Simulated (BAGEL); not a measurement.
# H2S2 (SMILES SS) at NEVPT2(14,10)/def2-TZVPP (density fitting with cc-pvqz-jkfit)

What is the vertical ionisation energy of H2S2 at NEVPT2(14,10)/def2-TZVPP (density fitting with cc-pvqz-jkfit)? 

The results are computed with BAGEL 1.2.2.

7 further runs of the same task are left out: 7 set aside as unsound or not needed.

### 1 Starting point

H2S2: 4 atoms, total charge 0, spin state singlet. As SMILES, `SS`. Geometry: relaxed at PBE0-D4/def2-TZVP.

Bond lengths: S1–S2 2.046 Å, S1–H3 1.347 Å, S2–H4 1.347 Å. Angles: S1–S2–H4 98.6°, S2–S1–H3 98.6°.

### 2 A single-point energy at NEVPT2(14,10)/def2-TZVPP (density fitting with cc-pvqz-jkfit)

File job.json:

```json
{ "bagel": [

{
  "title": "molecule",
  "basis": "tzvpp",
  "df_basis": "cc-pvqz-jkfit",
  "angstrom": true,
  "geometry": [
    { "atom": "S", "xyz": [    0.784480,   -0.789210,    0.166690 ] },
    { "atom": "S", "xyz": [    0.060220,    1.121560,    0.067360 ] },
    { "atom": "H", "xyz": [   -0.225420,   -1.352590,    0.856880 ] },
    { "atom": "H", "xyz": [   -0.619290,    1.020250,   -1.090950 ] }
  ]
},
{
  "title": "hf"
},
{
  "title": "nevpt2",
  "nstate": 1,
  "nact": 10,
  "nclosed": 10,
  "maxiter": 200,
  "natocc": true,
  "ncore": 10
},
{
  "title": "print",
  "file": "orbitals.molden",
  "orbitals": true
}

]}
```

On the command line:

```
$ BAGEL_NUM_THREADS=1 BAGEL job.json > job.out
```

Standard output:

```text
* using 1 threads per process

  ===============================================================
  ===============================================================

  *** Geometry ***

  { "atom" : "S", "xyz" : [      1.482452,     -1.491391,      0.314998 ] },
  { "atom" : "S", "xyz" : [      0.113799,      2.119441,      0.127292 ] },
  { "atom" : "H", "xyz" : [     -0.425982,     -2.556025,      1.619269 ] },
  { "atom" : "H", "xyz" : [     -1.170288,      1.927993,     -2.061597 ] },

  Number of auxiliary basis functions:      398

  Since a DF basis is specified, we compute 2- and 3-index integrals:
    o Being stored without compression. Storage requirement is 0.040 GB

  Number of basis functions:      112
  Number of electrons      :       34

    * METHOD: MOLECULE                             0.18

  *** RHF ***

  === Nuclear Repulsion ===
    85.4431433822

      * DIIS with orbital gradients will be used.

  === RHF iteration (tzvpp) ===
      0       -796.21947677          0.00652685           0.06
      1       -796.24655784          0.00210420           0.06
      2       -796.24968703          0.00076080           0.06
      3       -796.25013823          0.00015660           0.06
      4       -796.25015994          0.00004193           0.06
      5       -796.25016231          0.00001543           0.06
      6       -796.25016264          0.00000580           0.06
      7       -796.25016271          0.00000269           0.06
      8       -796.25016272          0.00000083           0.06
      9       -796.25016272          0.00000024           0.06
     10       -796.25016272          0.00000009           0.06
     11       -796.25016272          0.00000003           0.06
     12       -796.25016272          0.00000001           0.06
     13       -796.25016272          0.00000000           0.06
    * SCF iteration converged.

    * Permanent dipole moment:
           (    0.459085,     0.180626,     0.127206) a.u.

    * METHOD: HF                                   1.01

    * freezing 10 orbitals
  ---------------------------
      CASSCF calculation
  ---------------------------

    * nstate   :      1
    * nclosed  :     10
    * nact     :     10
    * nvirt    :     92
  === CASSCF iteration (tzvpp) ===

    * Using the second-order algorithm

      0  0      -796.26433193     9.96e-04      0.21

      1  0      -796.29806406     1.19e-03      0.61

      2  0      -796.30445998     2.49e-04      0.64

      3  0      -796.30467291     7.34e-05      0.63

      4  0      -796.30471489     4.18e-05      0.62

      5  0      -796.30473090     2.75e-05      0.63

      6  0      -796.30473749     1.81e-05      0.63

      7  0      -796.30474027     1.19e-05      0.63

      8  0      -796.30474144     7.77e-06      0.63

      9  0      -796.30474194     5.08e-06      0.64

     10  0      -796.30474216     3.32e-06      0.64

     11  0      -796.30474225     2.17e-06      0.64

     12  0      -796.30474229     1.42e-06      0.64

     13  0      -796.30474231     9.30e-07      0.63

     14  0      -796.30474231     6.09e-07      0.64

     15  0      -796.30474232     3.99e-07      0.64

     16  0      -796.30474232     2.61e-07      0.65

     17  0      -796.30474232     1.71e-07      0.63

     18  0      -796.30474232     1.12e-07      0.64

     19  0      -796.30474232     7.34e-08      0.64

     20  0      -796.30474232     4.81e-08      0.63

     21  0      -796.30474232     3.15e-08      0.64

     22  0      -796.30474232     2.07e-08      0.60

     23  0      -796.30474232     1.35e-08      0.60

     24  0      -796.30474232     8.86e-09      0.57

    * Second-order optimization converged. *

     guess   0:   closed 1111111...           open ..........

  === FCI iteration ===

      0  0      -796.24905635     2.27e-03      0.01
      1  0      -796.30062766     7.05e-04      0.01
      2  0      -796.30437921     2.11e-04      0.01
      3  0      -796.30469925     7.06e-05      0.01
      4  0      -796.30473602     2.82e-05      0.01
      5  0      -796.30474142     1.11e-05      0.01
      6  0      -796.30474217     4.39e-06      0.01
      7  0      -796.30474230     1.70e-06      0.01
      8  0      -796.30474232     7.00e-07      0.01
      9  0      -796.30474232     2.55e-07      0.01
     10  0      -796.30474232     8.49e-08      0.01
     11  0      -796.30474232     2.90e-08      0.01
     12  0      -796.30474232     1.04e-08      0.01
     13  0      -796.30474232     3.92e-09      0.01
     14  0      -796.30474232     1.44e-09      0.01
     15  0      -796.30474232     4.99e-10      0.01
     16  0      -796.30474232     1.80e-10      0.01
     17  0 *    -796.30474232     6.48e-11      0.01

     * ci vector, state   0, <S^2> = -0.0000
       2222222...    -0.9778287229
       222222.2..     0.1021776421
       22222.2.2.     0.0514309765
       2222.22..2     0.0508193356
       2222.22.2.     0.0503008788
       2222ab2.ab     0.0502506747
       2222ba2.ba     0.0502506747

  === DF-NEVPT2 calculation ===

    * 3-index integral transformation done
    * assembly done

      NEVPT2 correlation energy:   -0.2796648057      0.27

          (+0)      0.0000000000
          (+0)'     0.0000000000
          (+1)      0.0000000000
          (+1)'     0.0000000000
          (+2)      0.0000000000
          (-1)      0.0000000000
          (-1)'    -0.0962557903
          (-2)     -0.1834090154

      NEVPT2 total energy:       -796.5844071247

    * METHOD: NEVPT2                              96.93

    * METHOD: PRINT                                0.03

  ===============================================================
```

Wall time 98 s (1 thread of Arm Neoverse V1, shared host); peak memory 3.1 GiB.

### 3 The doublet cation at the same level

File nevpt2.json:

```json
{ "bagel" : [

{
  "title" : "molecule",
  "basis" : "tzvpp",
  "df_basis" : "cc-pvqz-jkfit",
  "angstrom" : true,
  "geometry" : [
    { "atom" : "S", "xyz" : [       0.784480,      -0.789210,       0.166690 ] },
    { "atom" : "S", "xyz" : [       0.060220,       1.121560,       0.067360 ] },
    { "atom" : "H", "xyz" : [      -0.225420,      -1.352590,       0.856880 ] },
    { "atom" : "H", "xyz" : [      -0.619290,       1.020250,      -1.090950 ] }
  ]
},

{ "title" : "hf", "charge" : 2 },

{ "title" : "casscf", "nstate" : 1, "nact" : 10, "nclosed" : 10, "charge" : 1, "nspin" : 1, "maxiter" : 200, "natocc" : true },

{
  "title" : "nevpt2",
  "nstate" : 1,
  "nact" : 10,
  "nclosed" : 10,
  "charge" : 1,
  "nspin" : 1,
  "maxiter" : 200,
  "natocc" : true,
  "ncore" : 10
},

{ "title" : "print", "file" : "orbitals.molden", "orbitals" : true }

]}
```

On the command line:

```
$ BAGEL_NUM_THREADS=1 BAGEL nevpt2.json > nevpt2.out
```

Standard output:

```text
* using 1 threads per process

  ===============================================================
  ===============================================================

  *** Geometry ***

  { "atom" : "S", "xyz" : [      1.482452,     -1.491391,      0.314998 ] },
  { "atom" : "S", "xyz" : [      0.113799,      2.119441,      0.127292 ] },
  { "atom" : "H", "xyz" : [     -0.425982,     -2.556025,      1.619269 ] },
  { "atom" : "H", "xyz" : [     -1.170288,      1.927993,     -2.061597 ] },

  Number of auxiliary basis functions:      398

  Since a DF basis is specified, we compute 2- and 3-index integrals:
    o Being stored without compression. Storage requirement is 0.040 GB

  Number of basis functions:      112
  Number of electrons      :       34

    * METHOD: MOLECULE                             0.18

  *** RHF ***

  === Nuclear Repulsion ===
    85.4431433822

      * DIIS with orbital gradients will be used.

  === RHF iteration (tzvpp) ===
      0       -795.12749477          0.01245022           0.06
      1       -795.22496390          0.00426861           0.05
      2       -795.23313161          0.00127818           0.05
      3       -795.23467469          0.00048210           0.06
      4       -795.23508069          0.00020143           0.06
      5       -795.23516161          0.00007801           0.06
      6       -795.23517743          0.00002501           0.06
      7       -795.23517889          0.00001129           0.06
      8       -795.23517925          0.00000789           0.05
      9       -795.23517941          0.00000585           0.05
     10       -795.23517954          0.00000283           0.05
     11       -795.23517958          0.00000096           0.06
     12       -795.23517958          0.00000046           0.06
     13       -795.23517958          0.00000018           0.05
     14       -795.23517958          0.00000008           0.06
     15       -795.23517958          0.00000005           0.06
     16       -795.23517958          0.00000004           0.06
     17       -795.23517958          0.00000002           0.06
     18       -795.23517958          0.00000001           0.06
     19       -795.23517958          0.00000001           0.06
     20       -795.23517958          0.00000001           0.06
    * SCF iteration converged.

    * Permanent dipole moment:
           (    0.840008,     0.330489,     0.232761) a.u.

    * METHOD: HF                                   1.30

  ---------------------------
      CASSCF calculation
  ---------------------------

    * nstate   :      1
    * nclosed  :     10
    * nact     :     10
    * nvirt    :     92
  === CASSCF iteration (tzvpp) ===

    * Using the second-order algorithm

      0  0      -795.92589805     9.12e-03      0.66

      1  0      -795.96403867     1.20e-03      0.84

      2  0      -795.97168640     3.13e-04      0.82

      3  0      -795.97216767     1.08e-04      0.86

      4  0      -795.97227982     6.10e-05      0.86

      5  0      -795.97232154     3.99e-05      0.87

      6  0      -795.97233896     2.72e-05      0.84

      7  0      -795.97234687     1.96e-05      0.90

      8  0      -795.97235070     1.73e-05      0.89

      9  0      -795.97235271     2.42e-05      0.85

     10  0      -795.97235402     4.51e-05      0.86

     11  0      -795.97235576     8.94e-05      0.86

     12  0      -795.97236093     1.79e-04      0.86

     13  0      -795.97238054     3.54e-04      0.88

     14  0      -795.97245559     6.77e-04      0.89

     15  0      -795.97271167     1.14e-03      0.92

     16  0      -795.97333013     1.42e-03      0.93

     17  0      -795.97410065     1.17e-03      0.91

     18  0      -795.97455287     7.25e-04      0.92

     19  0      -795.97471900     4.02e-04      0.90

     20  0      -795.97477193     2.16e-04      0.91

     21  0      -795.97478876     1.16e-04      0.88

     22  0      -795.97479434     6.32e-05      0.89

     23  0      -795.97479630     3.48e-05      0.87

     24  0      -795.97479702     1.95e-05      0.87

     25  0      -795.97479730     1.11e-05      0.87

     26  0      -795.97479742     6.47e-06      0.88

     27  0      -795.97479747     3.84e-06      0.89

     28  0      -795.97479749     2.32e-06      0.88

     29  0      -795.97479749     1.42e-06      0.90

     30  0      -795.97479750     8.88e-07      0.88

     31  0      -795.97479750     5.61e-07      0.89

     32  0      -795.97479750     3.58e-07      0.88

     33  0      -795.97479750     2.30e-07      0.88

     34  0      -795.97479750     1.49e-07      0.87

     35  0      -795.97479750     9.73e-08      0.88

     36  0      -795.97479750     6.37e-08      0.84

     37  0      -795.97479750     4.19e-08      0.86

     38  0      -795.97479750     2.76e-08      0.90

     39  0      -795.97479750     1.83e-08      0.82

     40  0      -795.97479750     1.21e-08      0.82

     41  0      -795.97479750     8.03e-09      0.82

    * Second-order optimization converged. *

     guess   0:   closed 111111....           open ......1...

  === FCI iteration ===

      0  0      -795.90996191     1.80e-03      0.02
      1  0      -795.96856610     6.20e-04      0.02
      2  0      -795.97405198     2.10e-04      0.02
      3  0      -795.97466836     7.74e-05      0.01
      4  0      -795.97476727     3.71e-05      0.01
      5  0      -795.97479106     1.77e-05      0.02
      6  0      -795.97479587     7.66e-06      0.01
      7  0      -795.97479682     3.34e-06      0.01
      8  0      -795.97479702     1.76e-06      0.01
      9  0      -795.97479712     1.61e-06      0.02
     10  0      -795.97479722     2.02e-06      0.01
     11  0      -795.97479736     1.96e-06      0.02
     12  0      -795.97479745     1.42e-06      0.02
     13  0      -795.97479749     8.39e-07      0.02
     14  0      -795.97479750     4.21e-07      0.02
     15  0      -795.97479750     1.89e-07      0.02
     16  0      -795.97479750     8.38e-08      0.02
     17  0      -795.97479750     3.94e-08      0.02
     18  0      -795.97479750     1.84e-08      0.02
     19  0      -795.97479750     8.03e-09      0.02
    ** throwing out 1 trial vectors **
     20  0      -795.97479750     3.19e-09      0.02
    ** throwing out 1 trial vectors **
     21  0      -795.97479750     1.30e-09      0.02
    ** throwing out 1 trial vectors **
     22  0      -795.97479750     5.64e-10      0.02
    ** throwing out 1 trial vectors **
     23  0      -795.97479750     2.48e-10      0.02
    ** throwing out 1 trial vectors **
     24  0      -795.97479750     1.13e-10      0.02
    ** throwing out 1 trial vectors **
     25  0 *    -795.97479750     5.29e-11      0.01

     * ci vector, state   0, <S^2> = 0.7500
       222222a...    -0.9718740740
       22222.a2..    -0.1006931809
       222.22a.2.    -0.0954650755
       2222.2a..2    -0.0867134010

    * METHOD: CASSCF                              37.05

    * freezing 10 orbitals

  === DF-NEVPT2 calculation ===

    * 3-index integral transformation done
    * assembly done

      NEVPT2 correlation energy:   -0.2528120480      0.27

          (+0)      0.0000000000
          (+0)'     0.0000000000
          (+1)      0.0000000000
          (+1)'     0.0000000000
          (+2)      0.0000000000
          (-1)      0.0000000000
          (-1)'    -0.1039255174
          (-2)     -0.1488865306

      NEVPT2 total energy:       -796.2276095485

    * METHOD: NEVPT2                             102.02

    * METHOD: PRINT                                0.03

  ===============================================================
```

Run time: 2.3 min. Hardware: 1 thread of Arm Neoverse V1, shared host; peak memory 3.5 GiB.

### 4 Results

Level: NEVPT2(14,10)/def2-TZVPP (density fitting with cc-pvqz-jkfit), 10 core orbitals frozen.

| quantity | value |
| --- | --- |
| singlet H2S2: total energy | -796.58441 Eh |
| doublet cation: total energy | -796.22761 Eh |
| vertical ionisation energy (to the doublet cation) | 9.709 eV |

**Reading.** Removing an electron at fixed nuclei costs 9.71 eV (224 kcal/mol).
